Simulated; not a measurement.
Born–Oppenheimer molecular dynamics of CH5B (7 atoms, charge 0, multiplicity 1). It starts at the highest image of a converged band. Of that band: Neighbouring images differ by up to 2.7 eV, so the band resolves the path poorly. A vibrational analysis at the climbing image gives one clearly imaginary mode, 1079i cm⁻¹: a first-order saddle point.

Method: RKS B3LYP/def2-mTZVP.

```yaml
ensemble: NVE (velocity Verlet)
time_step: 0.5 fs
steps_asked: 200
starting_velocities_drawn_for: 300 K
seed: 7632
```

First frame:

```xyz
7
Properties=species:S:1:pos:R:3
B -0.353 0.061 0.467
H 0.772 0.297 1.026
C 1.732 0.018 0.102
H 1.827 -1.026 -0.178
H 1.759 0.678 -0.761
H 2.493 0.298 0.829
H -0.477 -0.326 -0.651
```

Question: What does the run give?

Answer: The run went to its last step.

| Property | Result |
| --- | --- |
| steps done | 200 |
| time covered | 100 fs |
| mean temperature over the second half | 3305 K |
| spread of the potential energy over the second half | 96.9 meV per atom |
| mean potential energy of the second half above the start | -278.1 meV per atom |

The conserved energy stayed within 4.7 meV per atom of its start (net change -0.016 meV per atom), so there is no drift, though single steps change it by up to 26 meV in the whole system, a sign of fast motions only just resolved. The kinetic energy rose, since the run started high on the potential surface and went downhill. A run of 0.1 ps of so small a system gives no equilibrium averages. The orbitals stay closed-shell, which can raise the energy where a bond breaks towards radicals; this wasn't checked here.

Question: What happens to the structure?

Answer: Between its relaxed ends the band would form H2–C3 and break B1–H2, B1–C3. These pairs go: H2–C3 1.36 → 2.61 Å, B1–H2 1.28 → 1.05 Å, B1–C3 2.12 → 1.78 Å. In the last frame they stand as before the step (other bonds may differ from the relaxed reactants and products). These pairs come and go: their bonding changes 13 times, last at 94 of 100 fs, so the outcome isn't settled. It ends as one piece, CH5B. Pairs count as bonded within 1.25 times the sum of covalent radii (0.12 Å more for H–H). This is one draw of velocities; another would differ in detail.

Question: How do temperature and energy run in time?

Answer: 
```
time (fs)  T (K)  potential energy less start (eV)  conserved less start (meV/atom)
        0    300                             0.000                             0.00
        8    101                             0.130                             0.24
       16    430                            -0.083                             0.15
       24   5418                            -3.314                            -0.85
       32   1375                            -0.695                            -0.04
       40   4906                            -2.981                            -0.61
       48   1870                            -1.020                            -0.85
       56   4639                            -2.830                            -3.67
       64   2203                            -1.243                            -1.92
       72   3081                            -1.808                            -1.49
       80   1324                            -0.642                             2.76
       88   3095                            -1.812                            -0.88
       96   3961                            -2.368                            -0.24
```

The run took 3.6 min on 1 thread of Arm Neoverse V1, on a shared host, peak memory 0.089 GiB.
